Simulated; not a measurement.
CS, closed-shell singlet (the spin of the measured ground state), most abundant isotopes (12.0000 and 31.9721 u). Constants from fifth-degree fits in 1/R to seven points on the lowest solution found; no spin–orbit coupling, no relativity up to Kr; ω_e x_e and α_e move by some per cent with the fit.

Cores are frozen in the correlated methods.

Run with an electronic-structure code.

Total energies (hartree; each atom in its lowest state at that level) and vibrational constants (cm⁻¹):

```csv
level,E(CS) at r_e,E(C),E(S),ω_e,ω_e x_e
PBE/def2-TZVPP,-436.021039,-37.795970,-397.938368,1264,6.0
B3LYP/def2-TZVPP,-436.257208,-37.859478,-398.132399,1311,6.0
wB97M-V/def2-TZVPP,-436.211423,-37.846388,-398.090714,1359,5.6
CCSD(T)/def2-QZVPP,-435.722483,-37.786508,-397.668694,1281,6.3
```

### Question
Work out D_e and D₀ in eV.

### Answer

D_e = E(C) + E(S) − E(molecule), times 27.2114 eV; D₀ = D_e − (ω_e/2 − ω_e x_e/4)/8065.54.
- PBE/def2-TZVPP: D_e = 7.802, zero point 0.078, D₀ = 7.723 eV, 0.33 eV from the measured value
- B3LYP/def2-TZVPP: D_e = 7.220, zero point 0.081, D₀ = 7.139 eV, -0.25 eV from the measured value
- wB97M-V/def2-TZVPP: D_e = 7.465, zero point 0.084, D₀ = 7.381 eV, -0.01 eV from the measured value
- CCSD(T)/def2-QZVPP: D_e = 7.273, zero point 0.079, D₀ = 7.194 eV, -0.20 eV from the measured value
Measured D₀ = 7.389 eV [from 0 K enthalpies of formation in NIST CCCBDB]; it holds the spin–orbit terms that these runs lack.
